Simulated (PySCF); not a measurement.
# CH5O+ (SMILES C[OH2+]): levels of theory compared

Aim: a comparison of 6 runs (MP2/STO-3G, BCCD(T)/STO-3G, CCSDT/STO-3G, CISD/STO-3G, CCSD(T)/STO-3G, FCI/STO-3G) of CH5O+. Input form: a Python script.

The calculation is run with PySCF 2.14.0.

3 further runs of the same task are left out: 3 set aside as unsound or not needed.

## Step 1: The structure to begin with

CH5O+: 7 atoms, total charge +1, spin state singlet. SMILES: `C[OH2+]`. The O2–H7 distance was set to 1.169 Å, away from the relaxed value.

Bond lengths: C1–O2 1.498 Å, C1–H3 1.086 Å, C1–H4 1.086 Å, C1–H5 1.087 Å, O2–H6 0.974 Å. Angles: C1–O2–H6 114.4°, O2–C1–H3 104.9°, O2–C1–H4 104.9°, O2–C1–H5 108.6°, H3–C1–H4 111.4°, H3–C1–H5 113.1°, H4–C1–H5 113.1°.

## Step 2: A single-point energy at MP2/STO-3G (run 1)

Contents of input.xyz:

```xyz
7
CH5O
C     -0.503593    -0.427239    -0.349721
O      0.115907     0.525061     0.626579
H     -0.206793    -1.413339    -0.005021
H     -1.574093    -0.276239    -0.246621
H     -0.133493    -0.193739    -1.344821
H     -0.134493     1.456761     0.493579
H      1.276200     0.426900     0.726300
```

Contents of input.py:

```python
from pyscf import gto, scf, mp

mol = gto.Mole()
mol.atom = 'input.xyz'
mol.spin = 0
mol.basis = 'sto-3g'
mol.max_memory = 1860
mol.verbose = 4
mol.charge = 1
mol.build()

mf = scf.RHF(mol)
mf.conv_tol = 1e-10
mf.kernel()
if not mf.converged:
    mf = mf.newton().run(mf.mo_coeff, mf.mo_occ)

pt = mp.MP2(mf, frozen=2).run()
etot = pt.e_tot
print(f'total energy: {etot:.8f} hartree')
```

Launch:

```console
$ OMP_NUM_THREADS=1 python input.py
```

Output:

```text
PySCF version 2.14.0

[... 59 lines left out ...]
converged SCF energy = -113.902445120675
[... 1 line left out ...]
******** <class 'pyscf.mp.mp2.RMP2'> ********
nocc = 7, nmo = 13
frozen orbitals 2
E(RMP2) = -114.007917771588  E_corr = -0.105472650913602
E(SCS-RMP2) = -114.019747419829  E_corr = -0.117302299154427
E_corr(same-spin) = -0.010690248394495
E_corr(oppo-spin) = -0.0947824025191075
total energy: -114.00791777 hartree
```

Run time: 0.79 s. Hardware: 1 thread of Arm Neoverse V1, shared host; peak memory 0.12 GiB.

## Step 3: A single-point energy at BCCD(T)/STO-3G (run 2)

Contents of input.py:

```python
from pyscf import gto, cc
from pyscf.cc.bccd import bccd_kernel_

mol = gto.Mole()
mol.atom = [
    ('C', (-0.503593, -0.427239, -0.349721)),
    ('O', (0.115907, 0.525061, 0.626579)),
    ('H', (-0.206793, -1.413339, -0.005021)),
    ('H', (-1.574093, -0.276239, -0.246621)),
    ('H', (-0.133493, -0.193739, -1.344821)),
    ('H', (-0.134493, 1.456761, 0.493579)),
    ('H', (1.276200, 0.426900, 0.726300)),
]
mol.verbose = 3
mol.spin = 0
mol.charge = 1
mol.max_memory = 1860
mol.basis = 'sto-3g'
mol.build()

calc0 = mol.RHF()
calc0.conv_tol = 1e-10
calc0.kernel()
if not calc0.converged:
    calc0 = calc0.newton().run(calc0.mo_coeff, calc0.mo_occ)

mycc = cc.CCSD(calc0, frozen=2).run()
mycc = bccd_kernel_(mycc, diis=True)
e_t = mycc.ccsd_t()
e_final = mycc.e_tot + e_t
print('E(%s) = %.9f' % ('BCCD(T)', e_final))
```

Launch:

```console
$ OMP_NUM_THREADS=1 python input.py
```

Output:

```text
converged SCF energy = -113.902445120675
E(CCSD) = -114.0411430475034  E_corr = -0.1386979268286034
BCCD loop starts.

[... 20 lines left out ...]
CCSD converged
[... 23 lines left out ...]
CCSD converged
[... 21 lines left out ...]
CCSD converged
[... 3 lines left out ...]
E(BCCD(T)) = -114.042286773
```

Wall time 1.1 s (1 thread of Arm Neoverse V1, shared host); peak memory 0.12 GiB.

Runs 3 to 4 aren't shown in full; the table further down has their settings and results.

## Step 4: A single-point energy at CCSD(T)/STO-3G (run 5)

Contents of run.py:

```python
from pyscf import gto, cc

molecule = gto.Mole()
molecule.atom = [
    ('C', (-0.503593, -0.427239, -0.349721)),
    ('O', (0.115907, 0.525061, 0.626579)),
    ('H', (-0.206793, -1.413339, -0.005021)),
    ('H', (-1.574093, -0.276239, -0.246621)),
    ('H', (-0.133493, -0.193739, -1.344821)),
    ('H', (-0.134493, 1.456761, 0.493579)),
    ('H', (1.276200, 0.426900, 0.726300)),
]
molecule.charge = 1
molecule.verbose = 4
molecule.spin = 0
molecule.basis = 'sto-3g'
molecule.max_memory = 1860
molecule.build()

calc0 = molecule.RHF()
calc0.conv_tol = 1e-10
calc0.kernel()
if not calc0.converged:
    calc0 = calc0.newton().run(calc0.mo_coeff, calc0.mo_occ)

mycc = cc.CCSD(calc0, frozen=2)
mycc.kernel()
e_t = mycc.ccsd_t()
e_tot = mycc.e_tot + e_t
print(f'total energy: {e_tot:.8f} hartree')
```

Launch:

```console
$ OMP_NUM_THREADS=1 python run.py
```

Output:

```text
PySCF version 2.14.0

[... 59 lines left out ...]
converged SCF energy = -113.902445120675
[... 12 lines left out ...]
Init t2, MP2 energy = -114.007917772014  E_corr(MP2) -0.105472651339337
[... 10 lines left out ...]
CCSD converged
[... 2 lines left out ...]
total energy: -114.04232517 hartree
```

Wall time 0.89 s (1 thread of Arm Neoverse V1, shared host); peak memory 0.12 GiB.

## Step 5: A single-point energy at FCI/STO-3G (run 6)

Contents of run.py:

```python
from pyscf import gto, mcscf
from pyscf import fci

mol = gto.Mole()
mol.atom = '''
C     -0.503593    -0.427239    -0.349721
O      0.115907     0.525061     0.626579
H     -0.206793    -1.413339    -0.005021
H     -1.574093    -0.276239    -0.246621
H     -0.133493    -0.193739    -1.344821
H     -0.134493     1.456761     0.493579
H      1.276200     0.426900     0.726300
'''
mol.max_memory = 1860
mol.spin = 0
mol.charge = 1
mol.basis = 'sto-3g'
mol.verbose = 4
mol.build()

calc0 = mol.RHF()
calc0.conv_tol = 1e-10
calc0.kernel()
if not calc0.converged:
    calc0 = calc0.newton().run(calc0.mo_coeff, calc0.mo_occ)

cas = mcscf.CASCI(calc0, calc0.mo_coeff.shape[-1] - 2, (mol.nelec[0] - 2, mol.nelec[1] - 2))  # full CI above the frozen core
cas.fcisolver = fci.direct_spin0.FCI(mol)  # even spin states alone
cas.kernel()
print('<S^2> = %.4f' % cas.fcisolver.spin_square(cas.ci, cas.ncas, cas.nelecas)[0])
etot = cas.e_tot
print('Final energy', etot)
```

Launch:

```console
$ OMP_NUM_THREADS=1 python run.py
```

Output:

```text
PySCF version 2.14.0

[... 59 lines left out ...]
converged SCF energy = -113.902445120675
[... 1 line left out ...]
******** <class 'pyscf.mcscf.casci.CASCI'> ********
CAS (7e+7e, 13o), ncore = 2, nvir = 0
natorb = False
canonicalization = True
sorting_mo_energy = False
******** <class 'pyscf.fci.direct_spin0.FCISolver'> ********
max. cycles = 100
conv_tol = 1e-10
davidson only = False
linear dependence = 1e-14
level shift = 0.001
max iter space = 12
nroots = 1
pspace_size = 400
spin = None
Density matrix diagonal elements [1.98944788 1.98214908 1.96941167 1.97434019 1.9768922  1.97340058
 1.97998188 0.03559229 0.03157255 0.02440264 0.02112109 0.02163217
 0.02005578]
CASCI converged
CASCI E = -114.042682356563  E(CI) = -52.8233418654240  S^2 = 0.0000000
<S^2> = 0.0000
Final energy -114.04268235656255
```

Wall time 49 s (1 thread of Arm Neoverse V1, shared host); peak memory 0.76 GiB.

## Step 6: All runs side by side

```
run           level  energy (Eh)  HOMO energy (eV)  LUMO energy (eV)  HOMO–LUMO gap (eV)  wall time
  1      MP2/STO-3G  -114.007918            -20.69              1.10               21.79     0.79 s
  2  BCCD(T)/STO-3G  -114.042287                 –                 –                   –      1.1 s
  3    CCSDT/STO-3G  -114.042688            -20.69              1.10               21.79      1.2 s
  4     CISD/STO-3G  -114.033875            -20.69              1.10               21.79     0.81 s
  5  CCSD(T)/STO-3G  -114.042325            -20.69              1.10               21.79     0.89 s
  6      FCI/STO-3G  -114.042682            -20.69              1.10               21.79       49 s
```

## Step 7: Results

```
                                          quantity          value
                               run 6: total energy  -114.04268 Eh
        run 6: HOMO energy (Hartree–Fock orbitals)      -20.69 eV
        run 6: LUMO energy (Hartree–Fock orbitals)        1.10 eV
      run 6: HOMO–LUMO gap (Hartree–Fock orbitals)       21.79 eV
run 6: correlation energy (2 core orbitals frozen)     -140.2 mEh
```

In words: Against full CI in this basis: MP2 +34.8 mEh; BCCD(T) +0.4 mEh; CCSDT -0.0 mEh; CISD +8.8 mEh; CCSD(T) +0.4 mEh. In runs 1, 2, 3, 4, 5, 6 the basis is minimal, so the values are rough. All runs together took 53 s, the longest 49 s.
